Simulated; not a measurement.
Results of r²SCAN-D4 (PAW) for rock-salt MnSe.

Numerical settings: plane-wave cutoff 500 eV, 12×12×12 k mesh, Fermi–Dirac smearing 0.05 eV, spin-polarised start, scalar-relativistic PAW data made under PBE.

Cell (relaxed at this level):

```
CELL_PARAMETERS angstrom
      0.00000     2.72105     2.72105
      2.72105     0.00000     2.72105
      2.72105     2.72105     0.00000
ATOMIC_POSITIONS crystal
  Mn 0.00000 0.00000 0.00000
  Se 0.50000 0.50000 0.50000
```

Task: Predict the magnetic moment (largest site, within a sphere).

Result: 
magnetic moment (largest site, within a sphere): 4.52 μB

The run, in ferromagnetic order (one Mn per cell), finds no gap. Real rock-salt MnSe is an antiferromagnetic semiconductor, so this holds for the ferromagnetic state only.

Note: the magnetic order was assumed, not searched for or taken from measurement; the relaxation could not lower the start's symmetry, so the cell can be a saddle point above a distorted one.

Moments are spin moments.

Computed values are for the static lattice.

Computing time: very roughly 23 core-seconds.
